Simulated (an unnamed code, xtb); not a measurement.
Breaking the O1–O2 bond in O2 (multiplicity 3 held). Energies count from the point at 1.204 Å.


U- levels take the lowest unrestricted solution at each point, which mixes spins at long bonds. Active spaces are followed from rest. Curves can end on different states.

Correlated levels freeze the cores.

The values were computed with the unnamed code (Gaussian orbitals); xtb for the GFN methods. Values without a source in brackets are computed. The GFN methods have no spin term and hold the electronic entropy of 300 K.

| level | energy at R = 4.817 Å (kcal/mol) |
|---|---|
| GFN2-xTB | 229.63 |
| U-HF/cc-pVDZ | 50.94 |
| U-MP2/cc-pVDZ | 139.88 |
| U-SCS-MP2/cc-pVDZ | 126.23 |
| U-CCSD/cc-pVDZ | 113.87 |
| CASSCF(12,8)/cc-pVDZ | 87.07 |
| SC-NEVPT2 on CASSCF(12,8)/cc-pVDZ | [?] |
| FIC-NEVPT4(SD) on CASSCF(12,8)/cc-pVDZ | 104.03 |
| FIC-MRCISD+Q on CASSCF(12,8)/cc-pVDZ | 103.33 |

Q: Complete the blanks.

A: 
- SC-NEVPT2 on CASSCF(12,8)/cc-pVDZ, energy at R = 4.817 Å (kcal/mol): 109.19

Doubts at one or more of the structures used: a spin-contaminated determinant (U-HF/cc-pVDZ, U-MP2/cc-pVDZ, U-SCS-MP2/cc-pVDZ, U-CCSD/cc-pVDZ).

The unnamed code is a program for electronic structure.
